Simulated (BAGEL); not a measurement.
# FCI/STO-3G (density fitting with cc-pvqz-jkfit) run of SiH2F2 (SMILES F[SiH2]F)

Aim: the vertical ionisation energy of SiH2F2 at FCI/STO-3G (density fitting with cc-pvqz-jkfit), from 2 runs. 

The results are computed with BAGEL 1.2.2.

2 further runs of the same task are left out: 2 set aside as unsound or not needed.

## 1. The structure to begin with

SiH2F2: 5 atoms, total charge 0, spin state singlet. As SMILES, `F[SiH2]F`. The coordinates come from a PBE0-D4/def2-TZVP relaxation.

Bond lengths: F1–Si2 1.586 Å, Si2–F3 1.586 Å, Si2–H4 1.474 Å, Si2–H5 1.474 Å. Angles: F1–Si2–F3 108.0°, F1–Si2–H4 108.5°, F1–Si2–H5 108.5°, F3–Si2–H4 108.5°, F3–Si2–H5 108.5°, H4–Si2–H5 114.6°.

## 2. A single-point energy at FCI/STO-3G (density fitting with cc-pvqz-jkfit)

fci.json reads:

```json
{ "bagel" : [

{
  "title" : "molecule",
  "basis" : "sto-3g",
  "df_basis" : "cc-pvqz-jkfit",
  "angstrom" : "true",
  "geometry" : [
    { "atom" : "F", "xyz" : [      -1.079010,       0.538200,       0.980720 ] },
    { "atom" : "Si", "xyz" : [      -0.005220,      -0.000540,      -0.054090 ] },
    { "atom" : "F", "xyz" : [       1.247630,      -0.520590,       0.766910 ] },
    { "atom" : "H", "xyz" : [      -0.590470,      -1.138740,      -0.786300 ] },
    { "atom" : "H", "xyz" : [       0.427070,       1.121680,      -0.907250 ] }
  ]
},

{
  "title" : "hf"
},

{
  "title" : "fci",
  "nstate" : 1,
  "ncore" : 7
}

]}
```

The run is started by

```console
$ BAGEL_NUM_THREADS=1 BAGEL fci.json > fci.out
```

What it wrote:

```text
* using 1 threads per process

  ===============================================================
  ===============================================================

  *** Geometry ***

  { "atom" : "F", "xyz" : [     -2.039033,      1.017051,      1.853292 ] },
  { "atom" : "Si", "xyz" : [     -0.009864,     -0.001020,     -0.102215 ] },
  { "atom" : "F", "xyz" : [      2.357679,     -0.983773,      1.449250 ] },
  { "atom" : "H", "xyz" : [     -1.115827,     -2.151907,     -1.485892 ] },
  { "atom" : "H", "xyz" : [      0.807045,      2.119668,     -1.714454 ] },

  Number of auxiliary basis functions:      462

  Since a DF basis is specified, we compute 2- and 3-index integrals:
    o Being stored without compression. Storage requirement is 0.002 GB

  Number of basis functions:       21
  Number of electrons      :       34

    * METHOD: MOLECULE                             0.12

  *** RHF ***

  === Nuclear Repulsion ===
   118.7419306934

      * DIIS with orbital gradients will be used.

  === RHF iteration (sto-3g) ===
      0       -482.78687617          0.02056800           0.01
      1       -482.86537907          0.00338441           0.01
      2       -482.86790980          0.00107090           0.01
      3       -482.86831289          0.00014818           0.01
      4       -482.86832013          0.00001607           0.01
      5       -482.86832019          0.00000219           0.01
      6       -482.86832019          0.00000064           0.01
      7       -482.86832020          0.00000014           0.01
      8       -482.86832020          0.00000002           0.01
      9       -482.86832020          0.00000000           0.01
    * SCF iteration converged.

    * Permanent dipole moment:
           (    0.047532,     0.004953,     0.492591) a.u.

    * METHOD: HF                                   0.14

  ---------------------------
        FCI calculation
  ---------------------------

  Performs exactly the same way as Knowles & Handy 1984 CPL

  o alpha-beta strings
      length:          2002
  o size of the space
      determinant space:  1002001
      spin-adapted space: 273273

  o single displacement lists (alpha)
      length:         50050
  o single displacement lists (beta)
      length:         50050

     guess   0:   closed 1111111111....       open ..............

  === FCI iteration ===

      0  0      -482.86832020     3.79e-04      2.26
      1  0      -482.94595820     1.72e-04      2.24
      2  0      -482.95587273     7.92e-05      2.16
      3  0      -482.95759873     3.71e-05      2.16
      4  0      -482.95791636     1.52e-05      2.17
      5  0      -482.95796490     6.58e-06      2.17
      6  0      -482.95797427     2.76e-06      2.18
      7  0      -482.95797586     1.33e-06      2.24
      8  0      -482.95797618     6.07e-07      2.26
      9  0      -482.95797626     2.41e-07      2.25
     10  0      -482.95797627     1.09e-07      2.14
     11  0      -482.95797628     4.23e-08      2.20
     12  0      -482.95797628     1.92e-08      2.20
     13  0      -482.95797628     7.25e-09      2.28
     14  0      -482.95797628     3.47e-09      2.30
     15  0      -482.95797628     1.61e-09      2.25
     16  0      -482.95797628     7.59e-10      2.20
     17  0      -482.95797628     2.90e-10      2.21
     18  0      -482.95797628     1.34e-10      2.20
     19  0 *    -482.95797628     5.40e-11      2.03

     * ci vector, state   0, <S^2> = -0.0000
       2222222222....    -0.9684380100
       222222222.2...     0.0536680974

    * METHOD: FCI                                 44.72

  ===============================================================
```

Run time: 45 s. Hardware: 1 thread of Arm Neoverse V2, shared host; peak memory 1.9 GiB.

## 3. The doublet cation at the same level

calc.json reads:

```json
{ "bagel": [

{
  "title": "molecule",
  "basis": "sto-3g",
  "df_basis": "cc-pvqz-jkfit",
  "angstrom": true,
  "geometry": [
    { "atom": "F", "xyz": [   -1.079010,    0.538200,    0.980720 ] },
    { "atom": "Si", "xyz": [   -0.005220,   -0.000540,   -0.054090 ] },
    { "atom": "F", "xyz": [    1.247630,   -0.520590,    0.766910 ] },
    { "atom": "H", "xyz": [   -0.590470,   -1.138740,   -0.786300 ] },
    { "atom": "H", "xyz": [    0.427070,    1.121680,   -0.907250 ] }
  ]
},
{ "title": "hf", "charge": 2 },
{ "title": "fci", "nstate": 1, "charge": 1, "ncore": 7, "nspin": 1 }

]}
```

The run is started by

```console
$ BAGEL_NUM_THREADS=1 BAGEL calc.json > calc.out
```

What it wrote:

```text
* using 1 threads per process

  ===============================================================
  ===============================================================

  *** Geometry ***

  { "atom" : "F", "xyz" : [     -2.039033,      1.017051,      1.853292 ] },
  { "atom" : "Si", "xyz" : [     -0.009864,     -0.001020,     -0.102215 ] },
  { "atom" : "F", "xyz" : [      2.357679,     -0.983773,      1.449250 ] },
  { "atom" : "H", "xyz" : [     -1.115827,     -2.151907,     -1.485892 ] },
  { "atom" : "H", "xyz" : [      0.807045,      2.119668,     -1.714454 ] },

  Number of auxiliary basis functions:      462

  Since a DF basis is specified, we compute 2- and 3-index integrals:
    o Being stored without compression. Storage requirement is 0.002 GB

  Number of basis functions:       21
  Number of electrons      :       34

    * METHOD: MOLECULE                             0.12

  *** RHF ***

  === Nuclear Repulsion ===
   118.7419306934

      * DIIS with orbital gradients will be used.

  === RHF iteration (sto-3g) ===
      0       -481.54949706          0.03554698           0.01
      1       -481.66554331          0.02743436           0.01
      2       -481.74453929          0.00250598           0.01
      3       -481.74604359          0.00090229           0.01
      4       -481.74635863          0.00032457           0.01
      5       -481.74640531          0.00005632           0.01
      6       -481.74640602          0.00005626           0.01
      7       -481.74640635          0.00001011           0.01
      8       -481.74640637          0.00000150           0.01
      9       -481.74640637          0.00000028           0.01
     10       -481.74640637          0.00000009           0.01
     11       -481.74640637          0.00000004           0.01
     12       -481.74640637          0.00000002           0.01
     13       -481.74640637          0.00000002           0.01
     14       -481.74640637          0.00000000           0.01
    * SCF iteration converged.

    * Permanent dipole moment:
           (    0.210378,     0.021986,     2.180507) a.u.

    * METHOD: HF                                   0.18

  ---------------------------
        FCI calculation
  ---------------------------

  Performs exactly the same way as Knowles & Handy 1984 CPL

  o alpha-beta strings
      length:          3003
  o size of the space
      determinant space:  2004002
      spin-adapted space: 910910

  o single displacement lists (alpha)
      length:         50050
  o single displacement lists (beta)
      length:        108108

     guess   0:   closed 111111111.....       open .........1....

  === FCI iteration ===

      0  0      -482.48780919     3.17e-04      4.42
      1  0      -482.61982651     1.76e-04      3.96
      2  0      -482.64262926     9.62e-05      4.15
      3  0      -482.64880225     4.64e-05      4.31
      4  0      -482.64993131     2.34e-05      4.24
      5  0      -482.65026475     1.23e-05      4.29
      6  0      -482.65036041     7.72e-06      4.13
      7  0      -482.65039741     4.97e-06      4.32
      8  0      -482.65041075     2.65e-06      4.40
      9  0      -482.65041471     1.33e-06      4.38
     10  0      -482.65041563     7.53e-07      4.37
     11  0      -482.65041589     3.60e-07      4.39
     12  0      -482.65041597     1.83e-07      4.43
     13  0      -482.65041598     9.43e-08      4.44
     14  0      -482.65041599     4.31e-08      4.38
     15  0      -482.65041599     2.37e-08      4.35
     16  0      -482.65041599     1.06e-08      4.36
     17  0      -482.65041599     5.00e-09      4.37
     18  0      -482.65041599     2.39e-09      4.47
     19  0      -482.65041599     1.23e-09      4.56
    ** throwing out 1 trial vectors **
     20  0      -482.65041599     6.03e-10      4.62
    ** throwing out 1 trial vectors **
     21  0      -482.65041599     4.07e-10      4.65
    ** throwing out 1 trial vectors **
     22  0      -482.65041599     3.86e-10      4.54
    ** throwing out 1 trial vectors **
     23  0      -482.65041599     4.50e-10      4.59
    ** throwing out 1 trial vectors **
     24  0      -482.65041599     3.83e-10      4.67
    ** throwing out 1 trial vectors **
     25  0      -482.65041599     2.24e-10      4.64
    ** throwing out 1 trial vectors **
     26  0      -482.65041599     1.21e-10      4.70
    ** throwing out 1 trial vectors **
     27  0 *    -482.65041599     5.68e-11      4.38

     * ci vector, state   0, <S^2> = 0.7500
       222222222a....     0.9089136081
       22222a2222....    -0.1849107581
       2222222ba2.a..     0.0976323418
       2222222aa2.b..    -0.0923335263
       222222b2a2..a.    -0.0851020951
       222222b2a2a...    -0.0812378430
       222222a2a2..b.     0.0783502715
       222222a2a2b...     0.0738061487
       22222a222b...a     0.0608103106
       2222b222a2a...    -0.0598574927
       22222a2b22a...     0.0560732768
       2222a222a2b...     0.0534182624
       22222222.2...a    -0.0509738413

    * METHOD: FCI                                124.75

  ===============================================================
```

It took 2.1 min on 1 thread of Arm Neoverse V2, shared host; peak memory 3.9 GiB.

## 4. What came out

Level: FCI/STO-3G (density fitting with cc-pvqz-jkfit), 7 core orbitals frozen.

| quantity | value |
| --- | --- |
| singlet SiH2F2: total energy | -482.95798 Eh |
| doublet cation: total energy | -482.65042 Eh |
| vertical ionisation energy (to the doublet cation) | 8.369 eV |

The vertical ionisation energy comes to 8.37 eV (193 kcal/mol). In a minimal basis such a difference can be off by several eV, whatever the method.
